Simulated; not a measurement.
## Redistribution: C4H6F2 + C3H7FO → C4H7F + C3H6F2O

Species: C4H6F2 `C/C(F)=C/CF`, singlet; C3H7FO `COC(C)F`, singlet; C4H7F `C/C=C(/C)F`, singlet; C3H6F2O `CC(F)OCF`, singlet. The partners trade F for H; both sit on C, so the bond types are kept.

Shapes, held fixed at every level: PBE0-D4/def2-TZVP. Flexible molecules stand in one conformer, not always the lowest. Programs: an electronic-structure code. The zero-point and thermal change to 298 K, harmonic and unscaled (PBE0-D4/def2-TZVP), is +0.1 kJ/mol.

| level | kind | ΔH(298 K) (kJ/mol) | less CCSD(T)/CBS estimate | core time (sum over the molecules) |
| --- | --- | --- | --- | --- |
| SPW92/def2-TZVPP | LDA | -38.8 | -3.0 | 18 s |
| B3LYP-D4/def2-TZVPP | global hybrid | -33.6 | +2.2 | 61 s |
| wB97M-V/def2-TZVPP | range-separated hybrid | -36.4 | -0.6 | 2.4 min |
| B2PLYP/def2-TZVPP | double hybrid | -35.1 | +0.7 | 76 s |
| MP2/def2-TZVPP | perturbation theory | -38.0 | -2.2 | – |
| CCSD/def2-TZVPP | coupled cluster or CI | -36.7 | -0.9 | – |
| CCSD(T)/CBS estimate | coupled cluster or CI | -35.8 | 0.0 | 57 min |

The highest level, CCSD(T)/CBS estimate, gives ΔH(298 K) = -35.8 kJ/mol; the levels span -38.8 to -33.6. The column of differences is taken from that level and isn't an error. No measured value is set beside it here. The CBS estimate extrapolates MP2 from def2-TZVPP and def2-QZVPP and adds CCSD(T) − MP2 in the triple-zeta set, cores frozen. Core time is wall time times threads, on shared x86 and Arm servers, and rough.

Run times: 24 of the runs behind this (inputs of 12 atoms) needed 0.7 s to 5.3 min of wall time each (median 5.8 s), on 4 threads of Arm Neoverse V1 or Intel Xeon 6975P-C (where recorded). For example: B3LYP-D4/def2-TZVPP single point (4 runs), 1.9 to 4.8 s each; CCSD(T)/def2-TZVPP single point (4 runs), 39 s to 5.3 min each. The times give a sense of scale, and aren't a controlled comparison. Some hosts were shared, so the times are rough. The program was a development build.
